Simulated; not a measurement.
We consider bcc Fe, described by PBE (PAW).

A relaxed, unreconstructed slab of the (211) face has 12 atoms, two equal faces of 9.821 Å² each and an energy of -53762.5920 eV. A bulk cell of 6 atoms with the same orientation and in-plane k mesh has -26882.9253 eV. Energies are extrapolated to zero smearing.

Numerical settings: plane-wave cutoff 500 eV, 14×22×1 k mesh (along the axes of the cell as run), Fermi–Dirac smearing 0.1 eV, spin-polarised with parallel moments, scalar-relativistic PAW data made under PBE.

Worked out: γ = (E_slab − N E_bulk per atom)/2A = [-53762.5920 − 12 × (-26882.9253/6)]/(2 × 9.821) = 0.1659 eV/Å². With 16.022 J/m² per eV/Å² this is 2.66 J/m², or 1.63 eV per surface cell and face.

Note: a magnet's gap depends somewhat on the PAW data.
